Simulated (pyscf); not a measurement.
**Four-centre exchange: F–Si(O–SiH₃)(O–SiH₃)–O–SiH₃ + hydrogen fluoride (HF) -> F–Si(F)(O–SiH₃)–O–SiH₃ + silanol (HO–SiH₃)**

Gas phase, singlet surface, charge 0. Bonds broken: Si3–O7, H18–F19. Bonds formed: Si3–F19, O7–H18. Structures and frequencies: ωB97X-D3(BJ)/def2-SVP in PySCF.

Transition state (Å):

```xyz
19

Si    -2.8199     1.0971     1.3318
O     -1.4403     0.8842     0.3966
Si    -0.6576    -0.4390    -0.1725
F     -1.2696    -1.1815    -1.4669
O      0.7198     0.2685    -0.8055
Si     1.0431     1.8748    -1.1255
O      0.3082    -1.4820     0.8733
Si     2.0226    -1.5801     0.9273
H     -3.9758     0.3642     0.7547
H     -3.0990     2.5581     1.3251
H     -2.5632     0.6560     2.7297
H      1.1935     2.6413     0.1442
H      2.3303     1.9218    -1.8724
H     -0.0356     2.4824    -1.9522
H      2.5639    -0.2754     1.3716
H      2.2858    -2.6268     1.9486
H      2.5291    -1.9962    -0.3984
H     -0.6901    -1.8725     1.2458
F     -1.8314    -1.5388     0.9238
```

One imaginary mode, 761i cm⁻¹; descent along it reached the two sides named, in the forms told below.

| bond | change | reactant side (Å) | saddle | product side |
|---|---|---|---|---|
| Si3–O7 | breaks | 1.658 | 1.765 | 2.064 |
| H18–F19 | breaks | 0.941 | 1.232 | 2.6 |
| Si3–F19 | forms | 3.1 | 1.947 | 1.632 |
| O7–H18 | forms | 1.709 | 1.135 | 0.964 |

Electronic energies relative to the separated reactants (eV):

```json
[
 {"level": "ωB97X-D3(BJ)/def2-TZVP", "barrier": "0.76", "reaction energy": "-0.12", "reverse barrier": "0.88"},
 {"level": "PBE/def2-TZVP", "barrier": "0.65", "reaction energy": "-0.31", "reverse barrier": "0.96"},
 {"level": "r²SCAN/def2-TZVP", "barrier": "0.64", "reaction energy": "-0.28", "reverse barrier": "0.92"},
 {"level": "B3LYP-D3(BJ)/def2-TZVP", "barrier": "0.79", "reaction energy": "-0.21", "reverse barrier": "1.00"},
 {"level": "PBE0-D3(BJ)/def2-TZVP", "barrier": "0.71", "reaction energy": "-0.20", "reverse barrier": "0.91"},
 {"level": "M06-2X/def2-TZVP", "barrier": "0.72", "reaction energy": "-0.21", "reverse barrier": "0.93"},
 {"level": "ωB97M-D3(BJ)/def2-TZVP", "barrier": "0.75", "reaction energy": "-0.23", "reverse barrier": "0.98"},
 {"level": "HF/def2-TZVP", "barrier": "1.60", "reaction energy": "-0.30", "reverse barrier": "1.90"}
]
```

With ωB97M-D3(BJ)/def2-TZVP energies and thermal terms (ideal gas, 1 atm, RRHO with modes under 100 cm⁻¹ raised to 100, one conformer, R ln 2 for rigid chiral ones), in eV:

```json
[
 {"T (K)": "298", "ΔH‡": "0.71", "ΔG‡": "1.24", "ΔH": "-0.22", "ΔG": "-0.31"},
 {"T (K)": "600", "ΔH‡": "0.69", "ΔG‡": "1.78", "ΔH": "-0.25", "ΔG": "-0.38"},
 {"T (K)": "900", "ΔH‡": "0.70", "ΔG‡": "2.32", "ΔH": "-0.27", "ΔG": "-0.45"},
 {"T (K)": "1200", "ΔH‡": "0.72", "ΔG‡": "2.86", "ΔH": "-0.28", "ΔG": "-0.50"}
]
```

The separated product F–Si(F)(O–SiH₃)–O–SiH₃ keeps two small imaginary modes (27i and 23i cm⁻¹), so it is not a true minimum, and ΔH and ΔG are approximate.

On the reactant side the descent ends in a complex, 0.30 eV under the separated species and 1.06 eV under the saddle at ωB97X-D3(BJ)/def2-TZVP. On the product side the descent ends in an adduct with a O–Si contact (not fully relaxed), 0.02 eV over the separated species and 0.87 eV under the saddle at ωB97X-D3(BJ)/def2-TZVP. What is counted as broken (O–Si) persists as a longer contact in the product adduct; parting that adduct is a step of its own. This is the saddle that the search found; another between the same sides may lie lower.
